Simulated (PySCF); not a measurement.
N-ethylmethylamine: gas-phase deprotonation enthalpies at several levels

Structure: `CCNC` (C3H9N). Atom numbers as in the mapped SMILES `[CH3:1][CH2:2][NH:3][CH3:4]`.

All levels share the PBE0-D3(BJ)/ma-def2-SVP structures and the PBE0-D3(BJ)/ma-def2-SVP thermal terms; only the single-point energies (PySCF) change. Values are gas-phase deprotonation enthalpies (298 K, kJ/mol).

Measured (NIST Chemistry WebBook): deprotonation enthalpy (ΔH) 1653 kJ/mol.

| level | N3 | C1 | C4 | C2 | time |
| --- | --- | --- | --- | --- | --- |
| PBE-D3(BJ)/def2-TZVPD (grid 2, guess 1e, max cycle 100, fallback True) | 1617 | 1692 | 1706 | 1717 | 2.1 min |
| BP86-D3(BJ)/6-311+G** | 1621 | 1687 | 1704 | 1717 | 41 s |
| ωB97M-D3(BJ)/ma-def2-TZVP (grid 3) | 1640 | 1699 | 1718 | 1732 | 87 s |
| ωB97X-D3(BJ)/ma-def2-TZVP | 1661 | 1725 | 1743 | 1756 | – |

Times are wall times for all single points of a level on 1 thread of Intel Xeon Platinum 8488C, a shared host; the dash marks the run that also made the structures. BP86, PBE ran on a slower path of this set-up, which computes the density-fitting integrals anew in every SCF cycle while the other levels store them. So the times needn't show the usual order of cost, and those levels read slower than they are.

The widest spread is that of N3: 44 kJ/mol, from 1617 to 1661.

Known limits: `C[CH-]NC` holds its electron weakly or not at all, so its value hangs on the basis.
